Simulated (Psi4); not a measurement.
# MP2/cc-pVTZ run of CH3Al (SMILES C[Al])

Aim: the vertical ionisation energy of CH3Al at MP2/cc-pVTZ, from 2 runs. 

The results are computed with Psi4 1.11.

1 further run of the same task is left out (set aside as unsound or not needed).

## 1. Starting point

The species is CH3Al (5 atoms), meant as a singlet with charge 0. SMILES: `C[Al]`. The shape is that of a PBE0-D4/def2-TZVP optimisation.

Bond lengths: C1–Al2 1.988 Å, C1–H3 1.098 Å, C1–H4 1.098 Å, C1–H5 1.098 Å. Angles: Al2–C1–H3 111.8°, Al2–C1–H4 111.8°, Al2–C1–H5 111.8°, H3–C1–H4 107.1°, H3–C1–H5 107.1°, H4–C1–H5 107.1°.

## 2. The energy at MP2/cc-pVTZ

Input file job.py:

```python
import psi4

psi4.set_memory(2200000000)
psi4.set_num_threads(1)
psi4.set_output_file('psi4.out', False)

geom = psi4.geometry("""
C     -0.24796986    -0.10867815     0.10204521
Al     2.97195338     1.30247483    -1.22308744
H     -0.43603541    -2.13059062    -0.32459826
H     -0.38758283     0.09427844     2.16235691
H     -1.90036528     0.84251550    -0.71671643
units bohr
symmetry c1
""")

psi4.set_options({
    'puream': True,
    'e_convergence': 1e-09,
    'd_convergence': 1e-08,
    'scf_type': 'pk',
    'num_frozen_docc': 6,
    'mp2_type': 'conv',
})

e_tot = psi4.energy("mp2/cc-pVTZ")
print('E =', round(e_tot, 9))
```

Launch:

```console
python job.py
```

psi4.out (excerpt; [...] marks lines left out):

```text
[...]
  Running in c1 symmetry.
[...]
  Nuclear repulsion =   38.261471716125293
[...]
  Multiplicity = 1
[...]
  Nalpha       = 11
  Nbeta        = 11
[...]
    Number of basis functions: 106
[...]
   @RHF iter   1:  -281.42523386525511   -6.71057e-01   4.01607e-03 DIIS/ADIIS
[...]
   @RHF iter  10:  -281.52535312934066   -1.00044e-11   3.69745e-09 DIIS
[...]
    Orbital Energies [Eh]
    ---------------------
    Doubly Occupied:
       1A    -58.473740     2A    -11.181812     3A     -4.885795
       4A     -3.195362     5A     -3.195362     6A     -3.194297
       7A     -0.912603     8A     -0.532930     9A     -0.532928
      10A     -0.471641    11A     -0.278573
[...]
  @RHF Final Energy:  -281.52535312934066
   => Energetics <=
    Nuclear Repulsion Energy =             38.2614717161252926
    One-Electron Energy =                -465.8635643357798131
    Two-Electron Energy =                 146.0767394903138552
    Total Energy =                       -281.5253531293406581
[...]
 Multipole Moments:
 ------------------------------------------------------------------------------------
     Multipole            Electronic (a.u.)      Nuclear  (a.u.)        Total (a.u.)
 ------------------------------------------------------------------------------------
 L = 1.  Multiply by 2.5417464519 to convert [e a0] to [Debye]
 Dipole X            :          4.2804156           -4.5782441           -0.2978285
 Dipole Y            :          1.8759083           -2.0064375           -0.1305291
 Dipole Z            :         -1.7615818            1.8841495            0.1225676
 Magnitude           :                                                    0.3475090
[...]
	SCS-MP2 Total Energy (a.u.)        :  -281.77435271405142
	SOS-MP2 Total Energy (a.u.)        :  -281.75923232446524
	SCSN-MP2 Total Energy (a.u.)       :  -281.60518878635565
[...]
	SOS-PI-MP2 Total Energy (a.u.)     :  -281.79821219031936
[...]
	MP2 Total Energy (a.u.)            :  -281.76561362736965
[...]
```

Standard output:

```text
E = -281.765613627
```

Wall time 14 s (1 thread of Intel Xeon Platinum 8259CL at 2.50GHz (Skylake/Cascade Lake), shared host); peak memory 0.69 GiB.

## 3. The doublet cation at the same level

Input file calc.in:

```
memory 2200 MB

molecule system {
  1 2
  C     -0.131220    -0.057510     0.054000
  Al     1.572690     0.689240    -0.647230
  H     -0.230740    -1.127460    -0.171770
  H     -0.205100     0.049890     1.144270
  H     -1.005630     0.445840    -0.379270
  units angstrom
  symmetry c1
  no_reorient
  no_com
}

set {
  reference uhf
  puream true
  e_convergence 1e-09
  d_convergence 1e-08
  scf_type pk
  num_frozen_docc 6
  mp2_type conv
  maxiter 100
}

energy_value, wavefunction = energy('mp2/cc-pVTZ', return_wfn=True)
```

Launch:

```console
psi4 -n 1 calc.in calc.out
```

calc.out (excerpt; [...] marks lines left out):

```text
[...]
  Running in c1 symmetry.
[...]
  Nuclear repulsion =   38.261471693784713
[...]
  Multiplicity = 2
[...]
  Nalpha       = 11
  Nbeta        = 10
[...]
    Number of basis functions: 106
[...]
   @UHF iter   1:  -281.15940366542367   -4.05226e-01   3.73801e-03 ADIIS/DIIS
[...]
   @UHF iter  14:  -281.27598822955861   -5.11591e-12   3.27308e-09 DIIS
[...]
   @S^2 Observed:                7.823902482E-01
[...]
  @UHF Final Energy:  -281.27598822955861
   => Energetics <=
    Nuclear Repulsion Energy =             38.2614716937847135
    One-Electron Energy =                -460.0297389162309400
    Two-Electron Energy =                 140.4922789928876057
    Total Energy =                       -281.2759882295586067
  UHF NO Occupations:
  HONO-2 :    9  A 1.9997297
  HONO-1 :   10  A 1.9842776
[...]
 Multipole Moments:
 ------------------------------------------------------------------------------------
     Multipole            Electronic (a.u.)      Nuclear  (a.u.)        Total (a.u.)
 ------------------------------------------------------------------------------------
 L = 1.  Multiply by 2.5417464519 to convert [e a0] to [Debye]
 Dipole X            :        -32.0263128           34.4235913            2.3972784
 Dipole Y            :        -14.0356860           15.0863073            1.0506213
 Dipole Z            :         13.1802406          -14.1668232           -0.9865826
 Magnitude           :                                                    2.7971582
[...]
	SCS-MP2 Total Energy (a.u.)        :  -281.48992966682260
	SOS-MP2 Total Energy (a.u.)        :  -281.47625268437457
	SCSN-MP2 Total Energy (a.u.)       :  -281.34820269688402
[...]
	SOS-PI-MP2 Total Energy (a.u.)     :  -281.50963009351057
[...]
	MP2 Total Energy (a.u.)            :  -281.48390622258262
[...]
```

It took 15 s on 1 thread of Intel Xeon Platinum 8259CL at 2.50GHz (Skylake/Cascade Lake), shared host; peak memory 0.69 GiB.

## 4. Outcome

Level: MP2/cc-pVTZ, 6 core orbitals frozen.

| quantity | value |
| --- | --- |
| singlet CH3Al: total energy | -281.76561 Eh |
| singlet CH3Al: HOMO energy (Hartree–Fock orbitals) | -7.58 eV |
| singlet CH3Al: LUMO energy (Hartree–Fock orbitals) | 1.22 eV |
| singlet CH3Al: HOMO–LUMO gap (Hartree–Fock orbitals) | 8.80 eV |
| singlet CH3Al: correlation energy (6 core orbitals frozen) | -240.3 mEh |
| doublet cation: total energy | -281.48391 Eh |
| doublet cation: HOMO energy (Hartree–Fock orbitals) (highest over α and β) | -15.98 eV |
| doublet cation: LUMO energy (Hartree–Fock orbitals) (lowest over α and β) | -6.07 eV |
| doublet cation: correlation energy (6 core orbitals frozen) | -207.9 mEh |
| doublet cation: ⟨S²⟩ of the reference determinant | 0.782 |
| vertical ionisation energy (to the doublet cation) | 7.666 eV |

In words: The vertical ionisation energy comes to 7.67 eV (177 kcal/mol).
